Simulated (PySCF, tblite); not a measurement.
# C₃H₆ClF₃O, a complex of two parts: NMR shifts, interaction energy and core binding energies

Aim: the NMR shifts, interaction energy and core binding energies of `FC(F)(F)Cl` with `COC`.

Computed with tblite 0.8.0 and PySCF 2.14.0; each step states its level. No surroundings beyond the atoms listed, unless a continuum is named. Atoms count from 0, parts from 1.

## Step 1: The system as given

14 atoms, charge 0, multiplicity 1; geometry: rigid parts in contact. Parts: 1 = atoms 0–4, `FC(F)(F)Cl`, charge 0; 2 = atoms 5–13, `COC`, charge 0.

## Step 2: Search for minima with GFN2-xTB

The job: settings as JSON, then the geometry in Å.

```
{"job": {"kind": "dock", "xc": "GFN2-xTB", "basis": "xTB"}, "charge": 0, "multiplicity": 1, "parts": [{"atoms": "0-4", "charge": 0, "multiplicity": 1}, {"atoms": "5-13", "charge": 0, "multiplicity": 1}]}
F     -0.625193    -0.526886     1.075118
C     -0.074137    -0.003443    -0.007208
F     -0.582716     1.204007    -0.187574
F     -0.408395    -0.752208    -1.044852
Cl     1.690441     0.078530     0.164516
C     -3.217190     1.282133    -1.975439
O     -4.237128     0.831057    -1.123623
C     -4.413338    -0.560352    -1.173124
H     -3.165552     2.362512    -1.858213
H     -2.249343     0.839016    -1.707819
H     -3.436094     1.037941    -3.022872
H     -4.689077    -0.891966    -2.182466
H     -5.217966    -0.798283    -0.480758
H     -3.500874    -1.088811    -0.868563
```

Level: GFN2-xTB search for minima from random contacts, gas phase.

The run is started by

```console
$ OMP_NUM_THREADS=1 python cluster_run.py task.json out
```

This one command runs all jobs of the session in turn.

What it wrote:

```text
step      E/eV     max force
  0    -878.09955    0.242
  1    -878.10086    0.152
  2    -878.10279    0.140
  3    -878.10449    0.131
  4    -878.10659    0.160
  5    -878.10848    0.177
  6    -878.11085    0.180
  7    -878.11432    0.183
  8    -878.11927    0.221
  9    -878.12480    0.269
 10    -878.12994    0.212
 11    -878.13419    0.157
 12    -878.13768    0.167
 13    -878.14072    0.113
 14    -878.14207    0.075
 15    -878.14241    0.053
 16    -878.14268    0.040
 17    -878.14286    0.030
 18    -878.14297    0.024
 19    -878.14306    0.023
 20    -878.14318    0.030
 21    -878.14338    0.042
 22    -878.14363    0.049
 23    -878.14392    0.062
 24    -878.14422    0.067
 25    -878.14460    0.063
 26    -878.14511    0.060
 27    -878.14570    0.053
 28    -878.14626    0.064
 29    -878.14679    0.060
 30    -878.14731    0.053
 31    -878.14782    0.053
 32    -878.14822    0.049
 33    -878.14849    0.051
 34    -878.14876    0.050
 35    -878.14913    0.063
 36    -878.14955    0.093
 37    -878.15003    0.069
 38    -878.15049    0.041
 39    -878.15089    0.055
 40    -878.15117    0.039
 41    -878.15142    0.033
 42    -878.15156    0.042
 43    -878.15171    0.043
 44    -878.15191    0.037
 45    -878.15214    0.035
 46    -878.15233    0.035
 47    -878.15246    0.043
 48    -878.15253    0.041
 49    -878.15271    0.033
 50    -878.15290    0.026
 51    -878.15305    0.034
 52    -878.15312    0.026
 53    -878.15320    0.026
 54    -878.15353    0.033
 55    -878.15371    0.037
 56    -878.15398    0.045
 57    -878.15406    0.048
 58    -878.15429    0.044
 59    -878.15443    0.037
 60    -878.15457    0.021
 61    -878.15462    0.018
 62    -878.15474    0.019
 63    -878.15478    0.021
 64    -878.15492    0.021
 65    -878.15501    0.024
 66    -878.15514    0.026
 67    -878.15527    0.027
 68    -878.15544    0.035
 69    -878.15565    0.040
 70    -878.15597    0.047
 71    -878.15643    0.061
 72    -878.15704    0.084
 73    -878.15815    0.104
 74    -878.15993    0.130
 75    -878.16177    0.132
 76    -878.16318    0.196
 77    -878.16398    0.142
 78    -878.16650    0.128
 79    -878.16706    0.159
 80    -878.16866    0.093
 81    -878.16979    0.084
 82    -878.17104    0.152
 83    -878.17321    0.101
 84    -878.17359    0.127
 85    -878.17474    0.086
 86    -878.17469    0.109
 87    -878.17582    0.037
 88    -878.17632    0.082
 89    -878.17688    0.086
 90    -878.17780    0.055
 91    -878.17816    0.048
 92    -878.17844    0.087
 93    -878.17872    0.051
 94    -878.17899    0.044
 95    -878.17945    0.050
 96    -878.17971    0.061
 97    -878.18043    0.085
 98    -878.18131    0.091
 99    -878.18288    0.144
100    -878.18264    0.192
101    -878.18620    0.126
102    -878.18871    0.126
103    -878.19026    0.269
104    -878.19320    0.192
105    -878.19527    0.141
106    -878.19739    0.186
107    -878.19967    0.134
108    -878.20368    0.147
109    -878.20322    0.227
110    -878.20494    0.106
111    -878.20519    0.141
112    -878.20609    0.080
113    -878.20671    0.047
114    -878.20784    0.076
115    -878.20894    0.062
116    -878.20989    0.093
117    -878.21119    0.111
118    -878.21307    0.128
119    -878.21386    0.127
120    -878.21481    0.116
121    -878.21581    0.082
122    -878.21672    0.078
123    -878.21801    0.096
124    -878.21882    0.084
125    -878.21914    0.151
126    -878.22009    0.048
127    -878.22042    0.051
128    -878.22082    0.059
129    -878.22108    0.033
130    -878.22123    0.022
131    -878.22131    0.024
132    -878.22139    0.020
133    -878.22147    0.021
134    -878.22155    0.022
135    -878.22165    0.028
136    -878.22177    0.032
137    -878.22190    0.034
138    -878.22204    0.029
139    -878.22223    0.031
140    -878.22246    0.035
141    -878.22274    0.041
142    -878.22304    0.044
143    -878.22333    0.045
144    -878.22361    0.033
145    -878.22387    0.039
146    -878.22410    0.039
147    -878.22423    0.028
148    -878.22429    0.013

distinct minima (kcal/mol above the one taken): 0.00 0.43 0.60 1.95
by PBE0-D3(BJ)/def2-SVP single points: 0.00 0.94 1.87 2.25
binding energy -2.645 kcal/mol
```

Relaxation path:

```
step  energy from step 0 (eV)  largest force (eV/Å)
   0                   0.0000                0.2425
   6                  -0.0113                0.1796
  12                  -0.0381                0.1671
  18                  -0.0434                0.0238
  24                  -0.0447                0.0671
  30                  -0.0478                0.0527
  36                  -0.0500                0.0928
  42                  -0.0520                0.0418
  48                  -0.0530                0.0412
  54                  -0.0540                0.0331
  60                  -0.0550                0.0215
  66                  -0.0556                0.0260
  72                  -0.0575                0.0835
  78                  -0.0670                0.1275
  84                  -0.0740                0.1270
  90                  -0.0783                0.0542
  96                  -0.0802                0.0606
 102                  -0.0892                0.1256
 108                  -0.1041                0.1469
 114                  -0.1083                0.0764
 120                  -0.1153                0.1162
 126                  -0.1205                0.0483
 132                  -0.1218                0.0191
 138                  -0.1225                0.0294
 144                  -0.1241                0.0328
 148                  -0.1247                0.0135
```

Close pairs (by a distance rule), those that changed most:

```
  bond  before (Å)  after (Å)  change (Å)
C1–Cl4       1.775      1.783      +0.008
 F0–C1       1.323      1.318      -0.005
 C1–F2       1.323      1.319      -0.004
 C1–F3       1.323      1.320      -0.002
 O6–C7       1.403      1.405      +0.001
 C5–O6       1.403      1.405      +0.001
C7–H11       1.098      1.097      -0.001
C7–H13       1.098      1.097      -0.000
```

Contacts between the parts in the structure taken on (a selection, picked against the atoms' radii; other short pairs can be missing):

```csv
atoms,distance (Å),kind (by distance and angle),angle (°)
C1···O6,3.00,inside the van der Waals sum,–
```

Minima and a leading contact of each: 0.00 kcal/mol, C1···O6 3.00 Å (inside the van der Waals sum); 0.43 kcal/mol, Cl4···O6 2.81 Å (halogen bond); 0.60 kcal/mol, Cl4···O6 2.88 Å (inside the van der Waals sum); 1.95 kcal/mol, Cl4···H12 3.08 Å (at van der Waals distance).

## Step 3: Geometry optimisation at PBE0-D3(BJ)/def2-SVPD

The job: settings as JSON, then the geometry in Å.

```
{"job": {"xc": "PBE0", "basis": "def2-SVPD", "d3": "d3bj", "grid": 2, "kind": "geom", "shake": 0.01}, "charge": 0, "multiplicity": 1, "parts": [{"atoms": "0-4", "charge": 0, "multiplicity": 1}, {"atoms": "5-13", "charge": 0, "multiplicity": 1}]}
F     -1.313568    -0.224186     1.050515
C     -0.430787     0.069358     0.129478
F     -0.568844     1.329660    -0.252749
F     -0.587018    -0.704579    -0.918740
Cl     1.203445    -0.207465     0.786797
C     -3.228872     1.301595    -2.181676
O     -3.150337     0.493897    -1.026930
C     -3.915620    -0.668162    -1.136672
H     -2.602513     2.173142    -1.971042
H     -2.848024     0.756101    -3.046807
H     -4.263600     1.613926    -2.373032
H     -4.982848    -0.434254    -1.291976
H     -3.851719    -1.196175    -0.198623
H     -3.592732    -1.304219    -1.947010
```

What it wrote:

```text
step   0  E = -951.73388478  max force = 0.018044
step   1  E = -951.73619084  max force = 0.002593
step   2  E = -951.73623719  max force = 0.000901
step   3  E = -951.73624690  max force = 0.000401
optimisation converged
```

Run time: 2.9 min. Hardware: 1 thread of Arm Neoverse N1, shared host; peak memory 0.83 GiB.

Relaxation path:

```csv
step,energy from step 0 (eV),largest force component (eV/Å)
0,0.0000,0.9279
1,-0.0628,0.1333
2,-0.0640,0.0463
3,-0.0643,0.0206
```

Close pairs (by a distance rule), those that changed most:

```
  bond  before (Å)  after (Å)  change (Å)
C7–H13       1.080      1.106      +0.027
C7–H12       1.078      1.097      +0.019
 C5–O6       1.411      1.396      -0.015
 C5–H9       1.091      1.106      +0.015
C1–Cl4       1.783      1.770      -0.014
 F0–C1       1.309      1.318      +0.009
 C1–F3       1.312      1.321      +0.009
C5–H10       1.098      1.106      +0.008
```

The next job starts from the end point, and lists it.

```csv
at the end point,value
point group (found at 0.08 Å tolerance),C1
"rotational constants (GHz, main isotopes)","3.588, 0.754, 0.711"
dipole moment (D),1.27
```

Contacts at the end point (a selection, picked against the atoms' radii; other short pairs can be missing):

```csv
atoms,distance (Å),kind (by distance and angle),angle (°)
C1···O6,3.23,at van der Waals distance,–
```

Against the parts relaxed at this level the binding energy is -2.82 kcal/mol, without counterpoise.

## Step 4: Shielding tensors: PBE0/pcSseg-1

The job: settings as JSON, then the geometry in Å.

```
{"job": {"kind": "nmr", "xc": "PBE0", "basis": "pcSseg-1"}, "charge": 0, "multiplicity": 1, "parts": [{"atoms": "0-4", "charge": 0, "multiplicity": 1}, {"atoms": "5-13", "charge": 0, "multiplicity": 1}]}
F     -1.227707    -0.213753     1.075663
C     -0.326526     0.053344     0.151354
F     -0.476401     1.296881    -0.261885
F     -0.492344    -0.767517    -0.870135
Cl     1.296298    -0.158746     0.824239
C     -3.309338     1.305070    -2.189343
O     -3.293637     0.523603    -1.032276
C     -4.039455    -0.650680    -1.150793
H     -2.685434     2.188304    -2.006063
H     -2.899721     0.752737    -3.055805
H     -4.333702     1.636639    -2.442146
H     -5.107543    -0.435497    -1.343644
H     -3.952591    -1.200463    -0.205605
H     -3.660436    -1.289229    -1.970752
```

With the program's defaults for keys left out, this is: GIAO PBE0/pcSseg-1 NMR shielding, non-relativistic, gas phase.

What it wrote:

```text
coarse grid: 12952 points
cycle   1  E = -951.8701552395  dE =  1.077e+00  |g| = 1.046e+00  |ddm| = 3.025e+00
cycle   2  E = -951.6345454822  dE =  2.356e-01  |g| = 1.628e+00  |ddm| = 1.453e+00
cycle   3  E = -952.0691715774  dE = -4.346e-01  |g| = 4.560e-02  |ddm| = 8.853e-01
cycle   4  E = -952.0694586172  dE = -2.870e-04  |g| = 2.612e-02  |ddm| = 4.650e-02
cycle   5  E = -952.0695944031  dE = -1.358e-04  |g| = 6.818e-03  |ddm| = 2.028e-02
cycle   6  E = -952.0696034323  dE = -9.029e-06  |g| = 1.629e-03  |ddm| = 5.051e-03
final grid: 123624 points
cycle   7  E = -952.1439046450  dE = -3.838e-05  |g| = 1.159e-02  |ddm| = 1.872e-02
cycle   8  E = -952.1438843475  dE =  2.030e-05  |g| = 1.598e-02  |ddm| = 1.368e-02
cycle   9  E = -952.1439279086  dE = -4.356e-05  |g| = 1.240e-03  |ddm| = 8.372e-03
cycle  10  E = -952.1439282092  dE = -3.006e-07  |g| = 2.591e-04  |ddm| = 1.184e-03
cycle  11  E = -952.1439282232  dE = -1.400e-08  |g| = 5.552e-05  |ddm| = 2.147e-04
cycle  12  E = -952.1439282235  dE = -3.388e-10  |g| = 2.636e-05  |ddm| = 3.800e-05
converged SCF energy = -952.1439282235

GIAO shielding tensors (ppm)
atom      isotropic    diamagn.    paramagn.     s11        s22        s33       span
  0 F      208.651     473.424    -264.773    153.633    160.885    311.436    157.803
  1 C       48.323     239.880    -191.556     43.976     44.527     56.467     12.491
  2 F      209.697     474.594    -264.897    154.813    163.006    311.271    156.458
  3 F      209.012     475.631    -266.619    154.730    158.527    313.779    159.049
  4 Cl     590.363    1146.651    -556.288    354.992    355.251   1060.846    705.854
  5 C      124.188     241.725    -117.538     94.361     96.397    181.804     87.443
  6 O      332.905     404.158     -71.253    309.993    324.279    364.443     54.450
  7 C      124.139     241.268    -117.129     94.286     96.358    181.773     87.487
  8 H       27.755      30.097      -2.342     23.514     26.566     33.185      9.671
  9 H       28.510      29.346      -0.835     24.599     27.054     33.877      9.278
 10 H       28.402      25.600       2.802     24.715     25.962     34.528      9.814
 11 H       28.386      25.314       3.072     24.701     25.940     34.517      9.816
 12 H       27.758      29.728      -1.969     23.607     26.398     33.270      9.664
 13 H       28.501      29.055      -0.553     24.556     27.120     33.827      9.271

== part 1 alone, relaxed ==
coarse grid: 5968 points
cycle   1  E = -797.1136417925  dE =  9.023e-01  |g| = 9.332e-01  |ddm| = 1.931e+00
cycle   2  E = -796.9163711511  dE =  1.973e-01  |g| = 1.485e+00  |ddm| = 1.130e+00
cycle   3  E = -797.2701638719  dE = -3.538e-01  |g| = 2.679e-02  |ddm| = 6.909e-01
cycle   4  E = -797.2702688180  dE = -1.049e-04  |g| = 1.211e-02  |ddm| = 2.340e-02
cycle   5  E = -797.2702949746  dE = -2.616e-05  |g| = 2.465e-03  |ddm| = 9.437e-03
cycle   6  E = -797.2702958955  dE = -9.209e-07  |g| = 7.872e-04  |ddm| = 2.514e-03
final grid: 57768 points
cycle   7  E = -797.3165876324  dE = -2.897e-05  |g| = 4.730e-03  |ddm| = 1.140e-02
cycle   8  E = -797.3165856486  dE =  1.984e-06  |g| = 5.875e-03  |ddm| = 5.220e-03
cycle   9  E = -797.3165906669  dE = -5.018e-06  |g| = 5.776e-04  |ddm| = 2.804e-03
cycle  10  E = -797.3165907046  dE = -3.761e-08  |g| = 1.147e-04  |ddm| = 4.166e-04
cycle  11  E = -797.3165907070  dE = -2.492e-09  |g| = 4.949e-05  |ddm| = 1.514e-04
cycle  12  E = -797.3165907076  dE = -5.389e-10  |g| = 6.585e-06  |ddm| = 4.032e-05
converged SCF energy = -797.3165907076

GIAO shielding tensors (ppm)
atom      isotropic    diamagn.    paramagn.     s11        s22        s33       span
  0 F      209.666     471.445    -261.780    154.674    159.574    314.750    160.076
  1 C       47.655     235.995    -188.341     43.648     43.689     55.626     11.978
  2 F      209.738     471.439    -261.701    154.793    159.712    314.709    159.916
  3 F      209.578     471.450    -261.872    154.549    159.388    314.797    160.248
  4 Cl     593.192    1144.885    -551.693    361.494    361.764   1056.318    694.824

== part 2 alone, relaxed ==
coarse grid: 6984 points
cycle   1  E = -154.7482280372  dE =  1.634e-01  |g| = 4.980e-01  |ddm| = 2.314e+00
cycle   2  E = -154.6982688585  dE =  4.996e-02  |g| = 7.294e-01  |ddm| = 9.622e-01
cycle   3  E = -154.7947968580  dE = -9.653e-02  |g| = 4.747e-02  |ddm| = 6.045e-01
cycle   4  E = -154.7951473840  dE = -3.505e-04  |g| = 1.721e-02  |ddm| = 3.186e-02
cycle   5  E = -154.7952160989  dE = -6.871e-05  |g| = 4.337e-03  |ddm| = 1.452e-02
cycle   6  E = -154.7952201965  dE = -4.098e-06  |g| = 3.078e-04  |ddm| = 3.090e-03
final grid: 65856 points
cycle   7  E = -154.8236132066  dE = -1.203e-05  |g| = 9.733e-03  |ddm| = 1.373e-02
cycle   8  E = -154.8235996770  dE =  1.353e-05  |g| = 1.324e-02  |ddm| = 1.131e-02
cycle   9  E = -154.8236308306  dE = -3.115e-05  |g| = 1.089e-03  |ddm| = 6.804e-03
cycle  10  E = -154.8236310915  dE = -2.609e-07  |g| = 4.930e-05  |ddm| = 8.909e-04
cycle  11  E = -154.8236310920  dE = -5.325e-10  |g| = 1.591e-05  |ddm| = 6.044e-05
converged SCF energy = -154.8236310920

GIAO shielding tensors (ppm)
atom      isotropic    diamagn.    paramagn.     s11        s22        s33       span
  0 C      123.502     245.565    -122.063     93.534     95.219    181.753     88.219
  1 O      333.886     393.691     -59.804    308.125    328.069    365.465     57.340
  2 C      123.499     245.553    -122.054     93.530     95.217    181.750     88.220
  3 H       27.658      28.667      -1.009     24.079     25.428     33.466      9.387
  4 H       28.378      29.690      -1.312     24.962     26.400     33.771      8.809
  5 H       28.377      29.661      -1.284     24.961     26.399     33.771      8.810
  6 H       28.377      29.654      -1.277     24.961     26.399     33.771      8.810
  7 H       27.658      28.659      -1.001     24.079     25.428     33.466      9.387
  8 H       28.378      29.683      -1.305     24.962     26.400     33.771      8.809
```

It took 48 s on 1 thread of Arm Neoverse N1, shared host; peak memory 0.8 GiB.

No reference compound was run at this level, so shieldings alone are listed.

| atoms | environment | σ (ppm) |
| --- | --- | --- |
| C1 | carbon bonded to Cl, 3 F | 48.3 |
| C7 | carbon bonded to O, 3 H | 124.1 |
| C5 | carbon bonded to O, 3 H | 124.2 |
| H8 | hydrogen on a carbon bonded to O | 27.76 |
| H12 | hydrogen on a carbon bonded to O | 27.76 |
| H11 | hydrogen on a carbon bonded to O | 28.39 |
| H10 | hydrogen on a carbon bonded to O | 28.40 |
| H13 | hydrogen on a carbon bonded to O | 28.50 |
| H9 | hydrogen on a carbon bonded to O | 28.51 |
| F0 | fluorine bonded to C | 208.7 |
| F3 | fluorine bonded to C | 209.0 |
| F2 | fluorine bonded to C | 209.7 |
| Cl4 | chlorine bonded to C | 590 |
| O6 | oxygen bonded to 2 C | 332.9 |

Charges from the same density, by scheme (e):

```csv
atoms,Mulliken,IAO,Hirshfeld,ESP fit
F0,-0.23,-0.25,-0.07,-0.05
C1,0.79,0.79,0.28,0.12
F2,-0.23,-0.25,-0.07,-0.04
F3,-0.23,-0.25,-0.07,-0.04
Cl4,-0.10,-0.05,-0.06,-0.02
C5,-0.04,-0.19,-0.04,-0.21
O6,-0.52,-0.38,-0.15,-0.20
C7,-0.04,-0.19,-0.04,-0.25
```

Mayer bond orders: F0–C1 1.04, C1–F2 1.04, C1–F3 1.04, C1–Cl4 1.03, C5–O6 0.94, O6–C7 0.94.

Against the parts alone, each relaxed by itself:

| atom | σ alone (ppm) | σ in the cluster | shift on binding (ppm) |
| --- | --- | --- | --- |
| Cl4 | 593.19 | 590.36 | +2.83 |
| F0 | 209.67 | 208.65 | +1.01 |
| O6 | 333.89 | 332.91 | +0.98 |
| C5 | 123.50 | 124.19 | -0.69 |
| C1 | 47.65 | 48.32 | -0.67 |
| H9 | 28.38 | 28.51 | -0.13 |
| H13 | 28.38 | 28.50 | -0.12 |
| H12 | 27.66 | 27.76 | -0.10 |
| H8 | 27.66 | 27.76 | -0.10 |

(Continued in part 2 of 3.)
